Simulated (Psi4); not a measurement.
# C2H3F3 (1,1,1-trifluoroethane): MP3/cc-pVDZ, part 2 of 2

Psi4 1.11. Earlier steps stand in the parts before.

### Step 3. The triplet at the same level

Input file input.in:

```
memory 1600 mb

molecule geom {
  0 3
  C     -0.615400    -0.141500     0.471500
  C      0.557600     0.109900    -0.423700
  F      1.692800    -0.382000     0.093900
  F      0.395200    -0.458200    -1.627700
  F      0.754200     1.420300    -0.629900
  H     -0.441600     0.335800     1.434900
  H     -0.738000    -1.214600     0.611200
  H     -1.512600     0.273100     0.014000
  symmetry c1
}

set {
  reference       uhf
  puream          true
  e_convergence   1e-09
  d_convergence   1e-08
  scf_type        pk
  num_frozen_docc 5
  maxiter         200
  mp_type         conv
}

e, wfn = energy('mp3/cc-pVDZ', return_wfn=True)
print_variables()
```

Run with:

```
$ psi4 -i input.in -o input.out -n 1
```

input.out:

```text
Psi4 1.11 release

   => Loading Basis Set <=

    Name: CC-PVDZ
    Role: ORBITAL
    Keyword: BASIS

         ---------------------------------------------------------
                                   SCF
                              UHF Reference
                        1 Threads,   1525 MiB Core
         ---------------------------------------------------------

  ==> Geometry <==

    Molecular point group: c1
    Full point group: C1

    Geometry (in Angstrom), charge = 0, multiplicity = 3:

       Center              X                  Y                   Z               Mass
    ------------   -----------------  -----------------  -----------------  -----------------
         C           -1.217532670457    -0.260894085997     0.929219907950    12.000000000000
         C           -0.044532670457    -0.009494085997     0.034019907950    12.000000000000
         F            1.090667329543    -0.501394085997     0.551619907950    18.998403162730
[... 4 lines of this table left out ...]
         H           -2.114732670457     0.153705914003     0.471719907950     1.007825032230

  Running in c1 symmetry.

  Rotational constants: A =      0.18404  B =      0.17390  C =      0.17389 [cm^-1]
  Rotational constants: A =   5517.24744  B =   5213.41965  C =   5213.21671 [MHz]
  Nuclear repulsion =  202.116392987853487

  Charge       = 0
  Multiplicity = 3
  Electrons    = 42
  Nalpha       = 22
  Nbeta        = 20

  ==> Algorithm <==

  SCF Algorithm Type is PK.
  DIIS enabled.
  MOM disabled.
  Fractional occupation disabled.
  Guess Type is SAD.
  Energy threshold   = 1.00e-09
  Density threshold  = 1.00e-08
  Integral threshold = 1.00e-12

  ==> Primary Basis <==

  Basis Set: CC-PVDZ
    Blend: CC-PVDZ
    Number of shells: 39
    Number of basis functions: 85
    Number of Cartesian functions: 90
    Spherical Harmonics?: true
    Max angular momentum: 2

  ==> Integral Setup <==

  Using in-core PK algorithm.
   Calculation information:
      Number of atoms:                   8
      Number of AO shells:              39
      Number of primitives:            125
      Number of atomic orbitals:        90
      Number of basis functions:        85

      Integral cutoff                 1.00e-12
      Number of threads:                 1

  Performing in-core PK
  Using 13362680 doubles for integral storage.
  We computed 302142 shell quartets total.
  Whereas there are 304590 unique shell quartets.

  ==> DiskJK: Disk-Based J/K Matrices <==

    J tasked:                  Yes
    K tasked:                  Yes
    wK tasked:                  No
    Memory [MiB]:             1144
    Schwarz Cutoff:          1E-12

  Minimum eigenvalue in the overlap matrix is 4.9034222831E-03.
  Reciprocal condition number of the overlap matrix is 9.7009947776E-04.
    Using symmetric orthogonalization.

  ==> Pre-Iterations <==

  SCF Guess: Superposition of Atomic Densities via on-the-fly atomic UHF (no occupation information).

   -------------------------
    Irrep   Nso     Nmo
   -------------------------
     A         85      85
   -------------------------
    Total      85      85
   -------------------------

  ==> Iterations <==

                        Total Energy        Delta E     RMS |[F,P]|

   @UHF iter SAD:  -375.18199011328676   -3.75182e+02   0.00000e+00
   @UHF iter   1:  -375.20644339625676   -2.44533e-02   6.78371e-03 ADIIS/DIIS
   @UHF iter   2:  -375.33714096711049   -1.30698e-01   3.56335e-03 ADIIS/DIIS
   @UHF iter   3:  -375.37360938134907   -3.64684e-02   8.93879e-04 ADIIS/DIIS
   @UHF iter   4:  -375.37818777964770   -4.57840e-03   3.46836e-04 ADIIS/DIIS
   @UHF iter   5:  -375.37977631222117   -1.58853e-03   1.75878e-04 ADIIS/DIIS
   @UHF iter   6:  -375.38036690518152   -5.90593e-04   8.22118e-05 DIIS
   @UHF iter   7:  -375.38051412979019   -1.47225e-04   3.32802e-05 DIIS
   @UHF iter   8:  -375.38053689389506   -2.27641e-05   1.40451e-05 DIIS
   @UHF iter   9:  -375.38054075949879   -3.86560e-06   6.12634e-06 DIIS
   @UHF iter  10:  -375.38054156689384   -8.07395e-07   2.56544e-06 DIIS
   @UHF iter  11:  -375.38054174969307   -1.82799e-07   1.09909e-06 DIIS
   @UHF iter  12:  -375.38054179416173   -4.44687e-08   5.58552e-07 DIIS
   @UHF iter  13:  -375.38054180542650   -1.12648e-08   4.10027e-07 DIIS
   @UHF iter  14:  -375.38054181251380   -7.08729e-09   3.70228e-07 DIIS
   @UHF iter  15:  -375.38054181797241   -5.45862e-09   3.74514e-07 DIIS
   @UHF iter  16:  -375.38054181318040    4.79201e-09   3.61100e-07 DIIS
   @UHF iter  17:  -375.38054179164101    2.15394e-08   2.73735e-07 DIIS
   @UHF iter  18:  -375.38054177406087    1.75801e-08   1.40148e-07 DIIS
   @UHF iter  19:  -375.38054177100940    3.05147e-09   4.11976e-08 DIIS
   @UHF iter  20:  -375.38054177093198    7.74207e-11   1.99461e-08 DIIS
   @UHF iter  21:  -375.38054177093329   -1.30740e-12   9.49409e-09 DIIS
  Energy and wave function converged.

  ==> Post-Iterations <==

   @Spin Contamination Metric:   1.791197730E-02
   @S^2 Expected:                2.000000000E+00
   @S^2 Observed:                2.017911977E+00
   @S   Expected:                1.000000000E+00
   @S   Observed:                1.000000000E+00

    Orbital Energies [Eh]
    ---------------------

    Alpha Occupied:

[... 35 lines left out ...]
    Final Occupation by Irrep:
[... 6 lines left out ...]
  @UHF Final Energy:  -375.38054177093329
[... 3 lines left out ...]
    Nuclear Repulsion Energy =            202.1163929878534873
    One-Electron Energy =                -919.5487367879098883
    Two-Electron Energy =                 342.0518020291231096
    Total Energy =                       -375.3805417709332914
[... 23 lines left out ...]
 Dipole X            :          5.7688099           -5.1944266            0.5743834
 Dipole Y            :          1.2367215           -1.1129572            0.1237643
 Dipole Z            :         -4.4019259            3.9643357           -0.4375902
[... 20 lines left out ...]
 OEINTS: Overlap, kinetic, potential, dipole, and quadrupole integrals
[... 12 lines left out ...]
  CCL_ENERGY                    => (empty)
[... 21 lines left out ...]
  DIE_IF_NOT_CONVERGED          => (empty)
[... 16 lines left out ...]
  E_CONVERGENCE                 => 1e-09           !
[... 14 lines left out ...]
  LS_THC_WEIGHTS_TOLERANCE      => (empty)
[... 1 line left out ...]
  MAX_MOGRAD_CONVERGENCE        => (empty)
[... 1 line left out ...]
  MBIS_D_CONVERGENCE            => (empty)
[... 30 lines left out ...]
  PCG_CONVERGENCE               => (empty)
[... 18 lines left out ...]
  RMS_MOGRAD_CONVERGENCE        => (empty)
  R_CONVERGENCE                 => (empty)
[... 8 lines left out ...]
  TPDM_ABCD_TYPE                => (empty)
  WFN                           => (empty)
  WFN_TYPE                      => OMP3            !
  WRITER_FILE_LABEL             => (empty)
  ZORA_BASIS_TOLERANCE          => (empty)
  ZORA_NR_DEBUG                 => (empty)
  ZORA_PRUNING_SCHEME           => (empty)
  ZORA_RADIAL_POINTS            => (empty)
  ZORA_SPHERICAL_POINTS         => (empty)

 ==============================================================================
 ==============================================================================
 ==============================================================================

                             MP3

 ==============================================================================
 ==============================================================================
 ==============================================================================

	MO spaces per irreps...

	IRREP   FC   AOCC  BOCC  AVIR    BVIR  FV
	==========================================
	   A     5    17    15    63     65     0
	==========================================

	Computing MP2 energy using SCF MOs (Canonical MP2)...
	==============================================================================
	Nuclear Repulsion Energy (a.u.)    :   202.11639298785349
	SCF Energy (a.u.)                  :  -375.38054177093329
	REF Energy (a.u.)                  :  -375.38054177093329
	Alpha-Alpha Contribution (a.u.)    :    -0.11980321749501
	Alpha-Beta Contribution (a.u.)     :    -0.61302655213826
	Beta-Beta Contribution (a.u.)      :    -0.11065301649620
	Scaled_SS Correlation Energy (a.u.):    -0.07681874466374
	Scaled_OS Correlation Energy (a.u.):    -0.73563186256591
	SCS-MP2 Total Energy (a.u.)        :  -376.19299237816296
	SOS-MP2 Total Energy (a.u.)        :  -376.17747628871302
	SCSN-MP2 Total Energy (a.u.)       :  -375.78614474275781
	SCS-MP2-VDW Total Energy (a.u.)    :  -376.28044387466582
	SOS-PI-MP2 Total Energy (a.u.)     :  -376.23877894392683
	MP2 Correlation Energy (a.u.)      :    -0.84348278612947
	MP2 Total Energy (a.u.)            :  -376.22402455706276
	==============================================================================

	Computing MP3 energy using SCF MOs (Canonical MP3)...
	==============================================================================
	Nuclear Repulsion Energy (a.u.)    :   202.11639298785349
	SCF Energy (a.u.)                  :  -375.38054177093329
	REF Energy (a.u.)                  :  -375.38054177093329
	Alpha-Alpha Contribution (a.u.)    :    -0.11091838191519
	Alpha-Beta Contribution (a.u.)     :    -0.64339110367802
	Beta-Beta Contribution (a.u.)      :    -0.09994066275257
	MP2.5 Correlation Energy (a.u.)    :    -0.84886646723763
	MP2.5 Total Energy (a.u.)          :  -376.22940823817089
	SCS-MP3 Total Energy (a.u.)        :  -376.19568421871702
	3rd Order Energy (a.u.)            :    -0.01076736221631
	MP3 Correlation Energy (a.u.)      :    -0.85425014834577
	MP3 Total Energy (a.u.)            :  -376.23479191927908
	==============================================================================

	total time  =          5 seconds =       0.08 minutes

  Variable Map:
  ----------------------------------------------------------------------------
  "CURRENT CORRELATION ENERGY"             =>      -0.854250148346
  "CURRENT ENERGY"                         =>    -376.234791919279
  "CURRENT REFERENCE ENERGY"               =>    -375.380541770933
  "DD SOLVATION ENERGY"                    =>       0.000000000000
  "HF KINETIC ENERGY"                      =>     375.710705932399
  "HF POTENTIAL ENERGY"                    =>    -751.091247703332
  "HF TOTAL ENERGY"                        =>    -375.380541770933
  "HF VIRIAL RATIO"                        =>       1.999121227699
  "MP2 CORRELATION ENERGY"                 =>      -0.843482786129
  "MP2 DOUBLES ENERGY"                     =>      -0.843482786129
  "MP2 OPPOSITE-SPIN CORRELATION ENERGY"   =>      -0.613026552138
  "MP2 SAME-SPIN CORRELATION ENERGY"       =>      -0.230456233991
  "MP2 SINGLES ENERGY"                     =>       0.000000000000
  "MP2 TOTAL ENERGY"                       =>    -376.224024557063
  "MP2.5 CORRELATION ENERGY"               =>      -0.848866467238
  "MP2.5 DOUBLES ENERGY"                   =>      -0.848866467238
  "MP2.5 OPPOSITE-SPIN CORRELATION ENERGY" =>      -0.628208827908
  "MP2.5 SAME-SPIN CORRELATION ENERGY"     =>      -0.220657639329
  "MP2.5 SINGLES ENERGY"                   =>       0.000000000000
  "MP2.5 TOTAL ENERGY"                     =>    -376.229408238171
  "MP3 CORRELATION ENERGY"                 =>      -0.854250148346
  "MP3 DOUBLES ENERGY"                     =>      -0.854250148346
  "MP3 OPPOSITE-SPIN CORRELATION ENERGY"   =>      -0.643391103678
  "MP3 SAME-SPIN CORRELATION ENERGY"       =>      -0.210859044668
  "MP3 SINGLES ENERGY"                     =>       0.000000000000
  "MP3 TOTAL ENERGY"                       =>    -376.234791919279
  "NUCLEAR REPULSION ENERGY"               =>     202.116392987853
  "ONE-ELECTRON ENERGY"                    =>    -919.548736787910
  "PCM POLARIZATION ENERGY"                =>       0.000000000000
  "PE ENERGY"                              =>       0.000000000000
  "SCF ITERATION ENERGY"                   =>    -375.380541770933
  "SCF ITERATIONS"                         =>      21.000000000000
  "SCF TOTAL ENERGY"                       =>    -375.380541770933
  "SCS(N)-MP2 CORRELATION ENERGY"          =>      -0.405602971825
  "SCS(N)-MP2 TOTAL ENERGY"                =>    -375.786144742758
  "SCS-MP2 CORRELATION ENERGY"             =>      -0.812450607230
  "SCS-MP2 TOTAL ENERGY"                   =>    -376.192992378163
  "SCS-MP2-VDW CORRELATION ENERGY"         =>      -0.899902103733
  "SCS-MP2-VDW TOTAL ENERGY"               =>    -376.280443874666
  "SCS-MP3 CORRELATION ENERGY"             =>      -0.815142447784
  "SCS-MP3 TOTAL ENERGY"                   =>    -376.195684218717
  "SOS-MP2 CORRELATION ENERGY"             =>      -0.796934517780
  "SOS-MP2 TOTAL ENERGY"                   =>    -376.177476288713
  "SOS-PI-MP2 CORRELATION ENERGY"          =>      -0.858237172994
  "SOS-PI-MP2 TOTAL ENERGY"                =>    -376.238778943927
  "TWO-ELECTRON ENERGY"                    =>     342.051802029123

  Array Variable Map:
  ----------------------------------------------------------------------------
  "CURRENT DIPOLE"                         =>       0.574383354032 ... -0.437590159136 1 by 3
  "SCF DIPOLE"                             =>       0.574383354032 ... -0.437590159136 1 by 3
  "SCF TOTAL ENERGIES"                     =>    -375.181990113287 ... -375.380541770933 1 by 22

    Psi4 run time: 0:00:09.21
```

Wall time 10 s (1 thread of Intel Xeon 6975P-C (Granite Rapids), shared host); peak memory 0.56 GiB.

### Step 4. Summary of results

The summary covers parts 1 to 2.

Level: MP3/cc-pVDZ, 5 core orbitals frozen.

| quantity | value |
| --- | --- |
| singlet: total energy | -376.68692 Eh |
| singlet: HOMO energy (Hartree–Fock orbitals) | -15.29 eV |
| singlet: LUMO energy (Hartree–Fock orbitals) | 5.07 eV |
| singlet: HOMO–LUMO gap (Hartree–Fock orbitals) | 20.36 eV |
| singlet: correlation energy (5 core orbitals frozen) | -846.7 mEh |
| triplet: total energy | -376.23479 Eh |
| triplet: HOMO energy (Hartree–Fock orbitals) (highest over α and β) | -1.77 eV |
| triplet: correlation energy (5 core orbitals frozen) | -854.3 mEh |
| triplet: ⟨S²⟩ of the reference determinant | 2.018 |
| vertical energy of the triplet above the singlet | 12.303 eV |

**Reading.** At this shape the triplet lies 12.30 eV (284 kcal/mol) above the singlet.
